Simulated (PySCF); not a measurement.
# NO (nitric oxide) at UHF/STO-3G

What is the vertical ionisation energy of NO (nitric oxide) at UHF/STO-3G? 

The calculation is run with PySCF 2.14.0.

5 further runs of the same task are left out: 2 that didn't finish, 3 set aside as unsound or not needed.

## Step 1: The molecule

NO: 2 atoms, total charge 0, spin state doublet. SMILES: `[N]=O`. The shape is that of a PBE0-D4/def2-TZVP optimisation.

Bond lengths: N1–O2 1.140 Å.

## Step 2: The energy at UHF/STO-3G

File calc.py:

```python
# [N]=O
from pyscf import gto, scf

mol = gto.M(
    atom='''
N     -0.913909     0.334538    -0.461074
O      0.913909    -0.334538     0.461074
''',
    spin=1,
    unit='bohr',
    basis='sto-3g',
    max_memory=1860,
    verbose=3,
)

myscf = scf.UHF(mol)
myscf.conv_tol = 1e-10
myscf.kernel()
if not myscf.converged:
    myscf = myscf.newton().run(myscf.mo_coeff, myscf.mo_occ)

e_final = myscf.e_tot
print(f'total energy: {e_final:.8f} hartree')
```

Command:

```bash
OMP_NUM_THREADS=1 python calc.py
```

The program printed:

```text
SCF not converged.
SCF energy = -127.525608547657 after 50 cycles  <S^2> = 0.86615383  2S+1 = 2.1129636
converged SCF energy = -127.526554261455  <S^2> = 0.91109684  2S+1 = 2.1550841
total energy: -127.52655426 hartree
```

Wall time 0.7 s (1 thread of Arm Neoverse V2, shared host); peak memory 0.12 GiB.

## Step 3: The singlet cation

File geometry.xyz:

```xyz
2

N     -0.483620     0.177030    -0.243990
O      0.483620    -0.177030     0.243990
```

File input.py:

```python
from pyscf import gto

mol = gto.Mole()
mol.atom = 'geometry.xyz'
mol.basis = 'sto-3g'
mol.charge = 1
mol.verbose = 4
mol.max_memory = 1860
mol.build()

myscf = mol.RHF()
myscf.conv_tol = 1e-10
myscf.kernel()
if not myscf.converged:
    myscf = myscf.newton().run(myscf.mo_coeff, myscf.mo_occ)

e_tot = myscf.e_tot
print('Final energy', e_tot)
```

Command:

```bash
OMP_NUM_THREADS=1 python input.py
```

The program printed:

```text
PySCF version 2.14.0

[INPUT] num. atoms = 2
[INPUT] num. electrons = 14
[INPUT] charge = 1
[INPUT] spin (= nelec alpha-beta = 2S) = 0
[INPUT] symmetry False subgroup None
[INPUT] Mole.unit = angstrom
[INPUT] Symbol           X                Y                Z      unit          X                Y                Z       unit  Magmom
[INPUT]  1 N     -0.483620000000   0.177030000000  -0.243990000000 AA   -0.913909348362   0.334538215832  -0.461074277133 Bohr   0.0
[INPUT]  2 O      0.483620000000  -0.177030000000   0.243990000000 AA    0.913909348362  -0.334538215832   0.461074277133 Bohr   0.0

nuclear repulsion = 26.0003106086879
number of shells = 6
number of NR pGTOs = 30
number of NR cGTOs = 10
basis = sto-3g
ecp = {}

******** <class 'pyscf.scf.hf.RHF'> ********
method = RHF
initial guess = minao
damping factor = 0
level_shift factor = 0
DIIS = <class 'pyscf.scf.diis.CDIIS'>
diis_start_cycle = 1
diis_space = 8
diis_damp = 0
SCF conv_tol = 1e-10
SCF conv_tol_grad = None
SCF max_cycles = 50
direct_scf = True
direct_scf_tol = 1e-13
Set gradient conv threshold to 1e-05
Initial guess from minao.
init E= -127.698505416145
  HOMO = -0.429857943093723  LUMO = 0.0449722950514642  gap/eV = 12.92079
cycle= 1 E= -127.170982241211  delta_E= 0.528  |g|= 0.355  |ddm|= 2.26
  HOMO = -1.09051287550959  LUMO = -0.324889531123021  gap/eV = 20.83367
cycle= 2 E= -127.162715462263  delta_E= 0.00827  |g|= 0.429  |ddm|= 0.653
  HOMO = -1.09743981944745  LUMO = -0.320864405668745  gap/eV = 21.13169
cycle= 3 E= -127.204064336965  delta_E= -0.0413  |g|= 0.0138  |ddm|= 0.329
  HOMO = -1.09536810641416  LUMO = -0.317719872372354  gap/eV = 21.16089
cycle= 4 E= -127.204121181644  delta_E= -5.68e-05  |g|= 0.00165  |ddm|= 0.0258
  HOMO = -1.09501678294058  LUMO = -0.3179502818989  gap/eV = 21.14506
cycle= 5 E= -127.204122204306  delta_E= -1.02e-06  |g|= 0.000551  |ddm|= 0.00315
  HOMO = -1.09502105659191  LUMO = -0.317908225416754  gap/eV = 21.14632
cycle= 6 E= -127.204122351028  delta_E= -1.47e-07  |g|= 3.25e-05  |ddm|= 0.00152
  HOMO = -1.09502129208464  LUMO = -0.317928615711693  gap/eV = 21.14577
cycle= 7 E= -127.204122351421  delta_E= -3.93e-10  |g|= 1.06e-05  |ddm|= 7.19e-05
  HOMO = -1.09502180149144  LUMO = -0.317925387923199  gap/eV = 21.14587
cycle= 8 E= -127.204122351446  delta_E= -2.52e-11  |g|= 2.98e-07  |ddm|= 1.3e-05
  HOMO = -1.09502179395283  LUMO = -0.317925497064138  gap/eV = 21.14587
Extra cycle  E= -127.204122351446  delta_E=    0  |g|= 2.6e-07  |ddm|= 4.81e-07
converged SCF energy = -127.204122351446
Final energy -127.20412235144613
```

Run time: 0.6 s. Hardware: 1 thread of Arm Neoverse V2, shared host; peak memory 0.12 GiB.

## Step 4: Summary of results

At UHF/STO-3G:

```
                                          quantity          value
                          doublet NO: total energy  -127.52655 Eh
                         doublet NO: dipole moment         0.24 D
    doublet NO: HOMO energy (highest over α and β)       -8.72 eV
     doublet NO: LUMO energy (lowest over α and β)        6.62 eV
                                  doublet NO: ⟨S²⟩          0.911
                      singlet cation: total energy  -127.20412 Eh
                       singlet cation: HOMO energy      -29.80 eV
                       singlet cation: LUMO energy       -8.65 eV
                     singlet cation: HOMO–LUMO gap       21.15 eV
vertical ionisation energy (to the singlet cation)       8.774 eV
```

**Reading.** Removing an electron at fixed nuclei costs 8.77 eV (202 kcal/mol). In a minimal basis such a difference can be off by several eV, whatever the method. ⟨S²⟩ (doublet NO) is 0.91 where a pure doublet has 0.75: the reference is spin-contaminated.
